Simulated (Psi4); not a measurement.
# SiH2F2 (SiF2H2) at M06-2X/6-31G(d) (spherical functions, sweep point 7)

What is the vertical ionisation energy of SiH2F2 (SiF2H2) at M06-2X/6-31G* (spherical functions, sweep point 7)? 

The results are computed with Psi4 1.11.

4 further runs of the same task are left out: 4 set aside as unsound or not needed.

### 1 The structure to begin with

The species is SiH2F2 (5 atoms), meant as a singlet with charge 0. SMILES: `[H][Si]([H])(F)F`. The shape is that of a GFN2-xTB optimisation.

Bond lengths: Si1–F2 1.594 Å, Si1–F3 1.594 Å, Si1–H4 1.442 Å, Si1–H5 1.443 Å. Angles: F2–Si1–F3 103.0°, F2–Si1–H4 107.9°, F2–Si1–H5 107.9°, F3–Si1–H4 107.9°, F3–Si1–H5 108.0°, H4–Si1–H5 120.8°.

### 2 The energy at M06-2X/6-31G(d) (spherical functions, sweep point 7)

f2h2si.inp reads:

```
memory 1600 MB

molecule m {
  0 1
  Si    -0.091360     0.000560    -0.064290
  F      0.009240    -0.018840     1.526500
  F      1.436020     0.010630    -0.519740
  H     -0.680140     1.257800    -0.455540
  H     -0.673740    -1.250150    -0.486920
  units angstrom
  symmetry c1
}

set {
  basis 6-31G*
  reference rks
  puream true
  scf_type pk
  dft_radial_points 150
  dft_spherical_points 974
}

energy("m06-2x")
print_variables()
```

Launch:

```
$ psi4 f2h2si.inp f2h2si.out -n 1
```

f2h2si.out:

```text
[...]
  Running in c1 symmetry.
[...]
  Nuclear repulsion =  119.076698466433129
[...]
  Multiplicity = 1
[...]
  Nalpha       = 17
  Nbeta        = 17
[...]
    Number of basis functions: 50
[...]
   @RKS iter   1:  -490.31987681831686   -5.53646e-01   7.83051e-03 DIIS/ADIIS
[...]
   @RKS iter   6:  -490.37020444347860   -7.11864e-08   8.64803e-07 DIIS
[...]
    Orbital Energies [Eh]
    ---------------------
    Doubly Occupied:
       1A    -67.078088     2A    -25.240782     3A    -25.240577
       4A     -5.618640     5A     -3.928592     6A     -3.927132
       7A     -3.924928     8A     -1.334456     9A     -1.313288
      10A     -0.664210    11A     -0.572579    12A     -0.560058
      13A     -0.557515    14A     -0.512854    15A     -0.496984
      16A     -0.487350    17A     -0.417690
[...]
  @RKS Final Energy:  -490.37020444347860
   => Energetics <=
    Nuclear Repulsion Energy =            119.0766984664331289
    One-Electron Energy =                -918.4530318266334916
    Two-Electron Energy =                 329.3366734182809523
    DFT Exchange-Correlation Energy =     -20.3305445015592561
    Empirical Dispersion Energy =           0.0000000000000000
    VV10 Nonlocal Energy =                  0.0000000000000000
    Total Energy =                       -490.3702044434785989
[...]
 Multipole Moments:
 ------------------------------------------------------------------------------------
     Multipole            Electronic (a.u.)      Nuclear  (a.u.)        Total (a.u.)
 ------------------------------------------------------------------------------------
 L = 1.  Multiply by 2.5417464519 to convert [e a0] to [Debye]
 Dipole X            :          1.9826275           -2.6380780           -0.6554505
 Dipole Y            :         -0.0111474            0.0149484            0.0038010
 Dipole Z            :          1.3782941           -1.8370770           -0.4587829
 Magnitude           :                                                    0.8000697
[...]
```

It took 11 s on 1 thread of AMD EPYC 9R45 (Zen 5), shared host; peak memory 1 GiB.

### 3 The doublet cation

input.in reads:

```
memory 1600 mb

molecule geom {
  1 2
  Si    -0.091360     0.000560    -0.064290
  F      0.009240    -0.018840     1.526500
  F      1.436020     0.010630    -0.519740
  H     -0.680140     1.257800    -0.455540
  H     -0.673740    -1.250150    -0.486920
  symmetry c1
}

set {
  basis 6-31G*
  reference uks
  puream true
  scf_type pk
  dft_radial_points 150
  dft_spherical_points 974
  maxiter 150
}

energy("m06-2x")
```

Launch:

```
$ psi4 input.in input.out -n 1
```

input.out:

```text
[...]
  Running in c1 symmetry.
[...]
  Nuclear repulsion =  119.076698466433129
[...]
  Multiplicity = 2
[...]
  Nalpha       = 17
  Nbeta        = 16
[...]
    Number of basis functions: 50
[...]
   @UKS iter   1:  -489.82715248353014   -6.09219e-02   7.45423e-03 DIIS/ADIIS
[...]
   @UKS iter   9:  -489.88955371142714   -5.13148e-09   3.83861e-07 DIIS
[...]
   @S^2 Observed:                7.621682550E-01
[...]
    Orbital Energies [Eh]
    ---------------------
    Alpha Occupied:
       1A    -67.398332     2A    -25.535697     3A    -25.535524
       4A     -5.938262     5A     -4.248372     6A     -4.246456
       7A     -4.245783     8A     -1.619189     9A     -1.597932
      10A     -0.969911    11A     -0.861489    12A     -0.850883
      13A     -0.848734    14A     -0.801563    15A     -0.789812
      16A     -0.773306    17A     -0.759034
    Alpha Virtual:
      18A     -0.203740    19A     -0.188169    20A     -0.125255
      21A     -0.069083    22A     -0.044817    23A     -0.004915
      24A      0.093044    25A      0.112643    26A      0.313521
[...]
  @UKS Final Energy:  -489.88955371142714
   => Energetics <=
    Nuclear Repulsion Energy =            119.0766984664331289
    One-Electron Energy =                -908.3627030800116700
    Two-Electron Energy =                 319.5286326143566953
    DFT Exchange-Correlation Energy =     -20.1321817122052416
    Empirical Dispersion Energy =           0.0000000000000000
    VV10 Nonlocal Energy =                  0.0000000000000000
    Total Energy =                       -489.8895537114271406
[...]
 Multipole Moments:
 ------------------------------------------------------------------------------------
     Multipole            Electronic (a.u.)      Nuclear  (a.u.)        Total (a.u.)
 ------------------------------------------------------------------------------------
 L = 1.  Multiply by 2.5417464519 to convert [e a0] to [Debye]
 Dipole X            :          0.9357523           -2.6380780           -1.7023257
 Dipole Y            :         -0.0058551            0.0149484            0.0090932
 Dipole Z            :          0.6511545           -1.8370770           -1.1859225
 Magnitude           :                                                    2.0747066
[...]
```

Wall time 22 s (1 thread of AMD EPYC 9R45 (Zen 5), shared host); peak memory 1 GiB.

### 4 Summary of results

Level: M06-2X/6-31G* (spherical functions, sweep point 7).

| quantity | value |
| --- | --- |
| singlet SiH2F2: total energy | -490.37020 Eh |
| singlet SiH2F2: dipole moment | 2.03 D |
| singlet SiH2F2: HOMO energy | -11.37 eV |
| singlet SiH2F2: LUMO energy | 1.47 eV |
| singlet SiH2F2: HOMO–LUMO gap | 12.83 eV |
| doublet cation: total energy | -489.88955 Eh |
| doublet cation: HOMO energy (highest over α and β) | -20.33 eV |
| doublet cation: LUMO energy (lowest over α and β) | -14.80 eV |
| doublet cation: ⟨S²⟩ | 0.762 |
| vertical ionisation energy (to the doublet cation) | 13.079 eV |

**Reading.** The vertical ionisation energy comes to 13.08 eV (1262 kJ/mol). The negative HOMO energy of the first species, 11.37 eV, lies 1.71 eV below that difference.
